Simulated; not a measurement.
Nudged elastic band run: BH8NSi

Input file:

```yaml
crystal:
  periodic: [false, false, false]
  atoms:
    - { symbol: B, position_ang: [0.003352, -0.108962, 0.388741] }
    - { symbol: H, position_ang: [-0.484018, 0.454336, 1.346305] }
    - { symbol: H, position_ang: [1.197287, 0.103395, 0.264377] }
    - { symbol: H, position_ang: [-0.616603, 0.032536, -0.643799] }
    - { symbol: "N", position_ang: [-0.097995, -1.739845, 0.761355] }
    - { symbol: H, position_ang: [0.052054, -2.275752, -0.095381] }
    - { symbol: Si, position_ang: [1.170821, -2.100849, 2.000033] }
    - { symbol: H, position_ang: [0.897379, -3.445661, 2.58334] }
    - { symbol: H, position_ang: [2.463103, -2.119963, 1.283178] }
    - { symbol: H, position_ang: [1.087142, -1.063072, 3.045601] }
    - { symbol: H, position_ang: [-1.047022, -1.951162, 1.07325] }
basis:
  gaussian: { orbitals: "6-31G*" }
hamiltonian:
  xc: r2scan
  dispersion: d4
neb:
  order_check: false
  images: 7
  f_tol: 0.03
  max_iterations: 60
  final_atoms:
    - { symbol: B, position_ang: [0.56036502, -0.82073799, -0.42446561] }
    - { symbol: H, position_ang: [-1.7297675, 0.73651926, 2.38265286] }
    - { symbol: H, position_ang: [1.56632772, -0.17498324, -0.32372139] }
    - { symbol: H, position_ang: [-0.22455262, -0.63893729, -1.31483784] }
    - { symbol: "N", position_ang: [0.29255405, -1.81736158, 0.53480566] }
    - { symbol: H, position_ang: [-0.57097789, -2.34121138, 0.41339991] }
    - { symbol: Si, position_ang: [1.30017012, -2.26611181, 1.90371076] }
    - { symbol: H, position_ang: [1.81000618, -3.65926264, 1.75919535] }
    - { symbol: H, position_ang: [2.43431941, -1.31365113, 1.95667846] }
    - { symbol: H, position_ang: [0.51315316, -2.20560851, 3.167564] }
    - { symbol: H, position_ang: [-1.32609766, 0.28634731, 1.95201783] }
  initial_path:
    images:
      - { positions_ang: [[0.003352, -0.108962, 0.388741], [-0.484018, 0.454336, 1.346305], [1.197287, 0.103395, 0.264377], [-0.616603, 0.032536, -0.643799], [-0.097995, -1.739845, 0.761355], [0.052054, -2.275752, -0.095381], [1.170821, -2.100849, 2.000033], [0.897379, -3.445661, 2.58334], [2.463103, -2.119963, 1.283178], [1.087142, -1.063072, 3.045601], [-1.047022, -1.951162, 1.07325]] }
      - { positions_ang: [[0.01043331, -0.08075118, 0.28977613], [-0.35861723, 0.34276503, 1.3929316], [1.16482391, 0.07381132, 0.0501287], [-0.71074995, 0.02927183, -0.63574089], [-0.05492305, -1.74225346, 0.716353], [-0.0738959, -2.33185112, -0.05925021], [1.13300464, -2.12202068, 2.01858621], [0.96776762, -3.49302827, 2.47353836], [2.43103678, -1.97849248, 1.46740075], [0.89141973, -1.22674933, 3.09869758], [-0.77479988, -1.68570065, 1.19457878]] }
      - { positions_ang: [[0.01751462, -0.05254037, 0.19081126], [-0.23321646, 0.23119406, 1.43955819], [1.13236083, 0.04422765, -0.1641196], [-0.80489689, 0.02600765, -0.62768279], [-0.01185109, -1.74466193, 0.67135099], [-0.1998458, -2.38795024, -0.02311942], [1.09518828, -2.14319235, 2.03713941], [1.03815624, -3.54039555, 2.36373672], [2.39897057, -1.83702196, 1.6516235], [0.69569747, -1.39042666, 3.15179416], [-0.50257775, -1.4202393, 1.31590757]] }
      - { positions_ang: [[0.02459593, -0.02432955, 0.09184639], [-0.1078157, 0.11962309, 1.48618479], [1.09989774, 0.01464397, -0.37836791], [-0.89904384, 0.02274348, -0.61962468], [0.03122086, -1.74707039, 0.62634899], [-0.3257957, -2.44404935, 0.01301138], [1.05737192, -2.16436403, 2.05569262], [1.10854486, -3.58776282, 2.25393508], [2.36690435, -1.69555144, 1.83584624], [0.4999752, -1.554104, 3.20489075], [-0.23035563, -1.15477795, 1.43723635]] }
      - { positions_ang: [[0.03167724, 0.00388127, -0.00711849], [0.01758507, 0.00805212, 1.53281139], [1.06743466, -0.01493971, -0.59261621], [-0.99319078, 0.01947931, -0.61156657], [0.07429281, -1.74947885, 0.58134698], [-0.4517456, -2.50014847, 0.04914217], [1.01955556, -2.18553571, 2.07424583], [1.17893348, -3.6351301, 2.14413344], [2.33483813, -1.55408093, 2.02006899], [0.30425294, -1.71778133, 3.25798733], [0.04186649, -0.88931661, 1.55856514]] }
      - { positions_ang: [[0.16384918, -0.20227355, -0.11145527], [-0.41925307, 0.1901689, 1.74527176], [1.19215792, -0.05495059, -0.5253925], [-0.80103124, -0.14512484, -0.78738439], [0.12885812, -1.76644953, 0.56971165], [-0.48155367, -2.4604142, 0.1402066], [1.0897092, -2.20567973, 2.03161206], [1.33670166, -3.64116323, 2.04789892], [2.35970845, -1.49397348, 2.00422136], [0.35647799, -1.83973812, 3.2353815], [-0.30012455, -0.59540063, 1.65692831]] }
      - { positions_ang: [[0.29602113, -0.40842836, -0.21579205], [-0.85609121, 0.37228569, 1.95773213], [1.31688119, -0.09496147, -0.4581688], [-0.6088717, -0.30972899, -0.96320221], [0.18342343, -1.78342021, 0.55807632], [-0.51136175, -2.42067992, 0.23127104], [1.15986284, -2.22582376, 1.98897829], [1.49446983, -3.64719637, 1.9516644], [2.38457877, -1.43386603, 1.98837372], [0.40870305, -1.96169492, 3.21277567], [-0.64211559, -0.30148465, 1.75529149]] }
      - { positions_ang: [[0.42819307, -0.61458318, -0.32012883], [-1.29292936, 0.55440247, 2.17019249], [1.44160446, -0.13497236, -0.39094509], [-0.41671216, -0.47433314, -1.13902002], [0.23798874, -1.8003909, 0.54644099], [-0.54116982, -2.38094565, 0.32233547], [1.23001648, -2.24596778, 1.94634453], [1.652238, -3.65322951, 1.85542987], [2.40944909, -1.37375858, 1.97252609], [0.46092811, -2.08365172, 3.19016983], [-0.98410662, -0.00756867, 1.85365466]] }
      - { positions_ang: [[0.56036502, -0.82073799, -0.42446561], [-1.7297675, 0.73651926, 2.38265286], [1.56632772, -0.17498324, -0.32372139], [-0.22455262, -0.63893729, -1.31483784], [0.29255405, -1.81736158, 0.53480566], [-0.57097789, -2.34121138, 0.41339991], [1.30017012, -2.26611181, 1.90371076], [1.81000618, -3.65926264, 1.75919535], [2.43431941, -1.31365113, 1.95667846], [0.51315316, -2.20560851, 3.167564], [-1.32609766, 0.28634731, 1.95201783]] }
```

Launched with:

```bash
$ dft run input.yaml --threads 1 --pin off --max-ram 2048MiB --backend cpu --events-out ev --progress --plain --runs-dir out
```

Output, in part (warnings, iteration lines, the closing report on the highest movable image, with atoms numbered from 0):

```
NEB end point (image 0): max|allowed force component| = 1.072e-2 eV/Å (the criterion of neb.relax_end_points is 1.000e-2)
NEB end point (image 8): max|allowed force component| = 2.421e-2 eV/Å (the criterion of neb.relax_end_points is 1.000e-2)
NEB iter   1: max|band force component| = 9.541e0 eV/Å  barrier→ = 4.7610 eV  barrier← = 4.8647 eV  Δτ_max = 0.2000 Å  (223 SCF iters)
NEB iter   2: max|band force component| = 3.691e0 eV/Å  barrier→ = 2.7882 eV  barrier← = 2.8919 eV  Δτ_max = 0.2000 Å  (206 SCF iters)
NEB iter   3: max|band force component| = 1.664e0 eV/Å  barrier→ = 2.0173 eV  barrier← = 2.1211 eV  Δτ_max = 0.2000 Å  (202 SCF iters)
NEB iter   4: max|band force component| = 8.841e-1 eV/Å  barrier→ = 1.8394 eV  barrier← = 1.9432 eV  Δτ_max = 0.1982 Å  (188 SCF iters)
NEB iter   5: max|band force component| = 8.656e-1 eV/Å  barrier→ = 1.9159 eV  barrier← = 2.0197 eV  Δτ_max = 0.1013 Å  (191 SCF iters)
NEB iter   6: max|band force component| = 9.193e-1 eV/Å  barrier→ = 1.6615 eV  barrier← = 1.7652 eV  Δτ_max = 0.0502 Å  (189 SCF iters)
NEB iter   7: max|band force component| = 5.342e-1 eV/Å  barrier→ = 1.5713 eV  barrier← = 1.6750 eV  Δτ_max = 0.0995 Å  (191 SCF iters)
NEB iter   8: max|band force component| = 5.140e-1 eV/Å  barrier→ = 1.3930 eV  barrier← = 1.4967 eV  Δτ_max = 0.2000 Å  (189 SCF iters)
NEB iter   9: max|band force component| = 2.069e0 eV/Å  barrier→ = 1.0543 eV  barrier← = 1.1580 eV  Δτ_max = 0.0998 Å  (191 SCF iters)
NEB iter  10: max|band force component| = 1.554e0 eV/Å  barrier→ = 0.9306 eV  barrier← = 1.0344 eV  CI = image 5  Δτ_max = 0.2000 Å  (182 SCF iters)
NEB iter  11: max|band force component| = 1.154e0 eV/Å  barrier→ = 1.3180 eV  barrier← = 1.4218 eV  CI = image 5  Δτ_max = 0.2000 Å  (188 SCF iters)
NEB iter  12: max|band force component| = 1.788e0 eV/Å  barrier→ = 1.7480 eV  barrier← = 1.8517 eV  CI = image 5  Δτ_max = 0.1001 Å  (193 SCF iters)
NEB iter  13: max|band force component| = 7.937e-1 eV/Å  barrier→ = 1.6495 eV  barrier← = 1.7533 eV  CI = image 5  Δτ_max = 0.1056 Å  (190 SCF iters)
NEB iter  14: max|band force component| = 5.158e-1 eV/Å  barrier→ = 1.5480 eV  barrier← = 1.6517 eV  CI = image 5  Δτ_max = 0.1991 Å  (186 SCF iters)
NEB iter  15: max|band force component| = 2.848e-1 eV/Å  barrier→ = 1.5167 eV  barrier← = 1.6205 eV  CI = image 5  Δτ_max = 0.1882 Å  (184 SCF iters)
NEB iter  16: max|band force component| = 2.682e-1 eV/Å  barrier→ = 1.4994 eV  barrier← = 1.6032 eV  CI = image 5  Δτ_max = 0.1203 Å  (184 SCF iters)
NEB iter  17: max|band force component| = 2.902e-1 eV/Å  barrier→ = 1.4945 eV  barrier← = 1.5983 eV  CI = image 5  Δτ_max = 0.0603 Å  (180 SCF iters)
NEB iter  18: max|band force component| = 1.432e-1 eV/Å  barrier→ = 1.4892 eV  barrier← = 1.5930 eV  CI = image 5  Δτ_max = 0.1198 Å  (191 SCF iters)
NEB iter  19: max|band force component| = 2.565e-1 eV/Å  barrier→ = 1.4803 eV  barrier← = 1.5840 eV  CI = image 5  Δτ_max = 0.0602 Å  (185 SCF iters)
NEB iter  20: max|band force component| = 8.460e-2 eV/Å  barrier→ = 1.4748 eV  barrier← = 1.5785 eV  CI = image 5  Δτ_max = 0.1205 Å  (194 SCF iters)
NEB iter  21: max|band force component| = 7.276e-2 eV/Å  barrier→ = 1.4645 eV  barrier← = 1.5683 eV  CI = image 5  Δτ_max = 0.1205 Å  (184 SCF iters)
NEB iter  22: max|band force component| = 1.158e-1 eV/Å  barrier→ = 1.4556 eV  barrier← = 1.5593 eV  CI = image 5  Δτ_max = 0.0602 Å  (186 SCF iters)
NEB iter  23: max|band force component| = 1.041e-1 eV/Å  barrier→ = 1.4513 eV  barrier← = 1.5551 eV  CI = image 5  Δτ_max = 0.0602 Å  (188 SCF iters)
NEB iter  24: max|band force component| = 1.064e-1 eV/Å  barrier→ = 1.4480 eV  barrier← = 1.5517 eV  CI = image 5  Δτ_max = 0.0602 Å  (191 SCF iters)
NEB iter  25: max|band force component| = 2.303e-1 eV/Å  barrier→ = 1.4457 eV  barrier← = 1.5495 eV  CI = image 5  Δτ_max = 0.0301 Å  (191 SCF iters)
NEB iter  26: max|band force component| = 1.021e-1 eV/Å  barrier→ = 1.4451 eV  barrier← = 1.5488 eV  CI = image 5  Δτ_max = 0.0301 Å  (193 SCF iters)
NEB iter  27: max|band force component| = 7.904e-2 eV/Å  barrier→ = 1.4448 eV  barrier← = 1.5485 eV  CI = image 5  Δτ_max = 0.0300 Å  (183 SCF iters)
NEB iter  28: max|band force component| = 6.446e-2 eV/Å  barrier→ = 1.4447 eV  barrier← = 1.5485 eV  CI = image 5  Δτ_max = 0.0601 Å  (171 SCF iters)
NEB iter  29: max|band force component| = 3.460e-2 eV/Å  barrier→ = 1.4447 eV  barrier← = 1.5485 eV  CI = image 5  Δτ_max = 0.0601 Å  (186 SCF iters)
NEB iter  30: max|band force component| = 6.296e-2 eV/Å  barrier→ = 1.4447 eV  barrier← = 1.5485 eV  CI = image 5  Δτ_max = 0.0301 Å  (171 SCF iters)
NEB iter  31: max|band force component| = 5.394e-2 eV/Å  barrier→ = 1.4447 eV  barrier← = 1.5485 eV  CI = image 5  Δτ_max = 0.0301 Å  (177 SCF iters)
NEB iter  32: max|band force component| = 8.613e-2 eV/Å  barrier→ = 1.4447 eV  barrier← = 1.5485 eV  CI = image 5  Δτ_max = 0.0220 Å  (161 SCF iters)
NEB iter  33: max|band force component| = 1.793e-1 eV/Å  barrier→ = 1.4447 eV  barrier← = 1.5485 eV  CI = image 5  Δτ_max = 0.0608 Å  (163 SCF iters)
NEB iter  34: max|band force component| = 6.930e-1 eV/Å  barrier→ = 1.4447 eV  barrier← = 1.5485 eV  CI = image 5  Δτ_max = 0.0304 Å  (182 SCF iters)
NEB iter  35: max|band force component| = 3.906e-1 eV/Å  barrier→ = 1.4447 eV  barrier← = 1.5485 eV  CI = image 5  Δτ_max = 0.0584 Å  (173 SCF iters)
NEB iter  36: max|band force component| = 5.971e-1 eV/Å  barrier→ = 1.4447 eV  barrier← = 1.5485 eV  CI = image 5  Δτ_max = 0.1205 Å  (179 SCF iters)
NEB iter  37: max|band force component| = 5.463e-1 eV/Å  barrier→ = 1.4447 eV  barrier← = 1.5485 eV  CI = image 5  Δτ_max = 0.1986 Å  (171 SCF iters)
NEB iter  38: max|band force component| = 2.028e-1 eV/Å  barrier→ = 1.4447 eV  barrier← = 1.5485 eV  CI = image 5  Δτ_max = 0.1419 Å  (168 SCF iters)
NEB iter  39: max|band force component| = 1.465e-1 eV/Å  barrier→ = 1.4447 eV  barrier← = 1.5485 eV  CI = image 5  Δτ_max = 0.1046 Å  (170 SCF iters)
NEB iter  40: max|band force component| = 2.581e-1 eV/Å  barrier→ = 1.4447 eV  barrier← = 1.5485 eV  CI = image 5  Δτ_max = 0.0526 Å  (165 SCF iters)
NEB iter  41: max|band force component| = 1.383e-1 eV/Å  barrier→ = 1.4447 eV  barrier← = 1.5485 eV  CI = image 5  Δτ_max = 0.0110 Å  (151 SCF iters)
NEB iter  42: max|band force component| = 3.254e-2 eV/Å  barrier→ = 1.4447 eV  barrier← = 1.5485 eV  CI = image 5  Δτ_max = 0.0095 Å  (143 SCF iters)
NEB iter  43: max|band force component| = 3.201e-2 eV/Å  barrier→ = 1.4447 eV  barrier← = 1.5485 eV  CI = image 5  Δτ_max = 0.0038 Å  (134 SCF iters)
NEB iter  44: max|band force component| = 1.165e-2 eV/Å  barrier→ = 1.4447 eV  barrier← = 1.5485 eV  CI = image 5  Δτ_max = 0.0000 Å  (301 SCF iters)
Total energy: -10170.16645508 eV, -373.7467236379 hartree
Atom 0 at     0.102914    -0.218972     0.276615 Å, force    -0.000001     0.000005     0.000018 eV/Å
Atom 1 at    -0.973908     0.278684     0.929498 Å, force     0.000007    -0.000001     0.000001 eV/Å
Atom 2 at     1.010277     0.407821     0.752442 Å, force     0.000004     0.000001    -0.000007 eV/Å
Atom 3 at    -0.187143    -0.091594    -0.879635 Å, force    -0.000005    -0.000000     0.000001 eV/Å
Atom 4 at     0.033604    -1.723379     0.811138 Å, force    -0.000016    -0.000010    -0.000032 eV/Å
Atom 5 at    -0.395328    -2.376609     0.164383 Å, force     0.000005    -0.000000    -0.000003 eV/Å
Atom 6 at     1.219979    -2.318937     1.945164 Å, force     0.000002     0.000007     0.000008 eV/Å
Atom 7 at     0.898479    -3.738150     2.262811 Å, force    -0.000000     0.000001     0.000003 eV/Å
Atom 8 at     2.612670    -2.243641     1.418993 Å, force    -0.000001    -0.000002     0.000002 eV/Å
Atom 9 at     1.145059    -1.497194     3.182472 Å, force    -0.000003     0.000004    -0.000001 eV/Å
Atom 10 at    -0.841104    -0.693028     1.143118 Å, force     0.000008    -0.000005     0.000010 eV/Å
Dipole moment:    -0.229853    -0.291394     0.055164 e Å
```

The forces met the threshold. Neighbouring images differ by up to 1.4 eV, so the band resolves the path poorly. A vibrational analysis at the climbing image gives one clearly imaginary mode, 1309i cm⁻¹: a first-order saddle point. The orbitals stay closed-shell, which can raise the energy where a bond breaks towards radicals; this wasn't checked here.

Final band (atoms are numbered from 1 in the order of the input):

```json
{"image": "0", "path coordinate (Å)": "0.00", "energy (kcal/mol)": "0.0", "B1–H2 (Å)": "1.21", "N5–H11 (Å)": "1.02", "H2–H11 (Å)": "2.49"}
{"image": "1", "path coordinate (Å)": "0.54", "energy (kcal/mol)": "0.3", "B1–H2 (Å)": "1.21", "N5–H11 (Å)": "1.02", "H2–H11 (Å)": "2.41"}
{"image": "2", "path coordinate (Å)": "1.07", "energy (kcal/mol)": "0.9", "B1–H2 (Å)": "1.21", "N5–H11 (Å)": "1.02", "H2–H11 (Å)": "2.35"}
{"image": "3", "path coordinate (Å)": "1.61", "energy (kcal/mol)": "2.8", "B1–H2 (Å)": "1.21", "N5–H11 (Å)": "1.02", "H2–H11 (Å)": "2.14"}
{"image": "4", "path coordinate (Å)": "2.15", "energy (kcal/mol)": "14.1", "B1–H2 (Å)": "1.24", "N5–H11 (Å)": "1.04", "H2–H11 (Å)": "1.59"}
{"image": "5", "path coordinate (Å)": "2.68", "energy (kcal/mol)": "33.3", "B1–H2 (Å)": "1.35", "N5–H11 (Å)": "1.39", "H2–H11 (Å)": "1.00"}
{"image": "6", "path coordinate (Å)": "4.10", "energy (kcal/mol)": "0.0", "B1–H2 (Å)": "2.67", "N5–H11 (Å)": "2.58", "H2–H11 (Å)": "0.74"}
{"image": "7", "path coordinate (Å)": "5.52", "energy (kcal/mol)": "-2.1", "B1–H2 (Å)": "3.68", "N5–H11 (Å)": "2.93", "H2–H11 (Å)": "0.74"}
{"image": "8", "path coordinate (Å)": "6.94", "energy (kcal/mol)": "-2.4", "B1–H2 (Å)": "3.94", "N5–H11 (Å)": "3.01", "H2–H11 (Å)": "0.74"}
```

The run took 8.2 min on 1 thread of Intel(R) Xeon(R) 6975P-C (Granite Rapids), on a shared host, peak memory 0.15 GiB.
